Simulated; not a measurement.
Job for the program: R-BHLYP/def2-TZVPPD on H2S (SMILES S) with ghost functions. Files ending in .json are basis or fitting sets from the Basis Set Exchange.

Input:
```yaml
crystal:
  periodic: [false, false, false]
  atoms:
    - {symbol: S, position_ang: [0.59242906, 0.25363794, -0.78131233]}
    - {symbol: H, position_ang: [-0.37094659, 1.06903175, -0.32430636]}
    - {symbol: H, position_ang: [-0.25053208, -0.78790158, -0.86331370]}
basis:
  gaussian:
    orbitals: def2-TZVPPD.json
    ghost_atoms:
      - {symbol: As, position_ang: [-0.30326135, -0.31105770, 2.84360337]}
      - {symbol: H, position_ang: [0.25181809, -1.66317518, 2.41491544]}
      - {symbol: H, position_ang: [-0.32629840, -0.71879075, 4.31574782]}
      - {symbol: H, position_ang: [1.08962611, 0.29135163, 2.96458610]}
hamiltonian:
  xc: {name: BHLYP}
scf: {lower_state_search: off}
```

Output:

```
WARN dft: RAYON_NUM_THREADS=1 ignored (pool sized by the plan → 1); use --threads N
Functional definition: BHLYP
these checks for a lower state are left out or cut short: stability, starts, cluster_reference, orbital_swaps, neighbouring_geometries, increment
integrals: 0.10 GiB planned
1043 factors; their error is unknown
mean field: 0.78 GiB planned
mean field evaluation 1: about -10867.8419 eV, gradient 1.1e1 eV
mean field evaluation 2: about -10868.0838 eV, gradient 8.0e0 eV
mean field evaluation 4: about -10868.2157 eV, gradient 2.1e-1 eV
mean field evaluation 8: about -10868.2801 eV, gradient 1.9e-2 eV
mean field evaluation 16: about -10868.2801 eV, gradient 1.1e-6 eV
mean field -10868.28013789 eV, -399.4019282825 hartree, gradient 1.1e-6 eV, S^2 0.000000; 0 other end points of the search recorded, 0 dependent functions left out
reference -10868.28029064 eV, -399.4019338962 hartree; 9, 9 occupied and 181, 181 virtual orbitals, 1043 factors
Total energy: -10868.28029064 eV, -399.4019338962 hartree
Checks for a lower state left out: stability, starts, cluster_reference, orbital_swaps, neighbouring_geometries, increment
```

Self-consistency was reached.

Cost: very roughly 4 core-seconds.
